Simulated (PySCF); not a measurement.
C₅H₁₀O.
Structure used (PBE0-D3(BJ)/def2-SVP), in Å, numbered top down from 1:
```xyz
16
C5H10O angstrom
C     -2.6494    0.6782   -1.2982
C     -2.3614    0.2780    0.1455
C     -0.9062    0.3339    0.4959
C     -0.2078   -0.7466    0.8715
O      1.0941   -0.8280    1.1967
C      1.8503    0.3466    1.1298
H     -2.1438   -0.0002   -2.0029
H     -3.7288    0.6551   -1.5153
H     -2.2896    1.6985   -1.5080
H     -2.7452   -0.7392    0.3335
H     -2.9297    0.9433    0.8211
H     -0.4149    1.3091    0.4141
H     -0.6831   -1.7300    0.9535
H      2.8771    0.0864    1.4175
H      1.8560    0.7681    0.1081
H      1.4650    1.1180    1.8214
```

Jobs on this species (16 atoms, 48 electrons) with PySCF (density fitting). Hardware of each: Arm Neoverse V2, one thread, no GPU, shared host. Other jobs ran on the host; a repeat could differ by tens of per cent or more.

```
                level and settings                                                                           work  basis functions  SCF cycles  wall time
PBE0-D3(BJ)/def2-SVP, grid level 1                                    geometry optimisation from a GFN2-xTB start              134           ?          ?
                    PBE0/def2-SVPD  10 singlets by full TDDFT, 4 Tamm–Dancoff triplets, polarisability, ΔSCF ions              203           ?          ?
                   B3LYP/def2-SVPD  10 singlets by full TDDFT, 4 Tamm–Dancoff triplets, polarisability, ΔSCF ions              203          14       42 s
                     PBE/def2-SVPD  10 singlets by full TDDFT, 4 Tamm–Dancoff triplets, polarisability, ΔSCF ions              203          15       53 s
                     LDA/def2-SVPD  10 singlets by full TDDFT, 4 Tamm–Dancoff triplets, polarisability, ΔSCF ions              203          15       35 s
               BHandHLYP/def2-SVPD  10 singlets by full TDDFT, 4 Tamm–Dancoff triplets, polarisability, ΔSCF ions              203          13       43 s
                      HF/def2-SVPD        10 singlets by TDHF, 4 Tamm–Dancoff triplets, polarisability, ΔSCF ions              203          11       13 s
```

Fill in the missing figures.

- PBE0-D3(BJ)/def2-SVP, grid level 1; geometry optimisation from a GFN2-xTB start: 36 s, 45 SCF cycles
- PBE0/def2-SVPD; 10 singlets by full TDDFT, 4 Tamm–Dancoff triplets, polarisability, ΔSCF ions: 41 s, 14 SCF cycles

What do all jobs in the table cost together?

About 4.4 min; the longest takes about 20 % of that, and about 4.1 times as long as the shortest.
